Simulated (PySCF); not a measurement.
An EPR job on `[CH+]=[C]CC` [radical].

Computed with UKS B3LYP, IGLO-III on C, pcH-1 on H, non-relativistic, mean-field spin-orbit, GIAO (PySCF 2.14.0). Geometry: PBE0-D3(BJ)/def2-SVP. A driver script takes a list of jobs; this job's settings line and coordinates (Å) are shown.

Input:
```
{"job": {"kind": "epr"}, "charge": 1, "multiplicity": 2}
C      2.284276    -0.259453     0.352578
C      1.139517     0.103964     0.005914
C     -0.142835     0.526719    -0.396412
C     -1.336105    -0.377474    -0.153519
H      3.281315    -0.568425     0.652114
H     -0.264104     1.561657     0.022283
H     -0.017479     0.823701    -1.474648
H     -1.183632    -1.369345    -0.602923
H     -2.229664     0.077943    -0.598966
H     -1.513539    -0.509968     0.924349
```

Output:
```
UKS, coarse grid
  cycle   1  E = -155.64486301  |g| = 2.07e-01
  cycle   2  E = -155.61846887  |g| = 2.82e-01
  cycle   3  E = -155.66584738  |g| = 6.72e-02
  cycle   4  E = -155.66793384  |g| = 3.69e-02
  cycle   5  E = -155.66857424  |g| = 1.11e-02
  cycle   6  E = -155.66863571  |g| = 6.63e-03
  cycle   7  E = -155.66865964  |g| = 1.27e-03
  cycle   8  E = -155.66866236  |g| = 5.84e-04
UKS, final grid
  cycle   1  E = -155.66863551  |g| = 5.69e-04
  cycle   2  E = -155.66863556  |g| = 7.48e-04
  cycle   3  E = -155.66863585  |g| = 1.40e-04
  cycle   4  E = -155.66863591  |g| = 1.11e-04
  cycle   5  E = -155.66863598  |g| = 3.88e-05
  cycle   6  E = -155.66863599  |g| = 3.64e-05
  cycle   7  E = -155.66863601  |g| = 3.02e-05
  cycle   8  E = -155.66863603  |g| = 2.25e-05
  cycle   9  E = -155.66863605  |g| = 1.42e-05
  cycle  10  E = -155.66863606  |g| = 7.87e-06
E = -155.66863606 Eh   <S^2> = 0.7531 (exact 0.7500)
g shifts (ppm)      1          2          3
  rmc          -135       -135       -135
  gc              7         31         23
  oz_so          -8        638      15786
  total        -135        534      15674
hyperfine (MHz)  atom isotope    a_iso     a_fc   dipolar eigenvalues
    0   13C      30.74      30.74    -48.99    -48.53     97.51
    1   13C     -10.85     -10.85    -34.55    -19.76     54.31
    2   13C     -16.17     -16.17    -10.20     -7.88     18.08
    3   13C      -5.24      -5.24     -1.50     -0.67      2.17
    4    1H     -51.28     -51.28    -22.52     -5.76     28.27
    5    1H     184.05     184.05     -8.01     -3.71     11.72
    6    1H     207.44     207.44     -8.28     -3.78     12.07
    7    1H      25.57      25.57     -2.64     -0.54      3.18
    8    1H      -1.96      -1.96     -1.54     -1.35      2.88
    9    1H      34.89      34.89     -2.58     -0.60      3.17
```

rmc, gc and oz_so are the mass-correction, gauge-correction and orbital-Zeeman/spin–orbit parts of the g shift along its three principal axes; a_iso is the isotropic hyperfine coupling and a_fc its Fermi-contact part. Atoms in this output count from 0.

Question: Get g_iso from the total shifts.

Answer: Their mean is 5358 ppm; added to g_e = 2.002319 it gives 2.00768.

Question: How far is ⟨S²⟩ from the pure-spin value?

Answer: S = 0.5 gives S(S+1) = 0.75; the run has 0.7531, 0.0031 more.

Main results: ⟨S²⟩ 0.753; g_iso 2.0077.

Geometry: PBE0-D3(BJ)/def2-SVP; no solvent, vibrations or thermal averaging.

Hardware: one thread, Arm Neoverse V1, no GPU (shared host). Cost: 23 s of wall time.
Labels such as C1 count atoms from 1, the log's own numbers from 0.
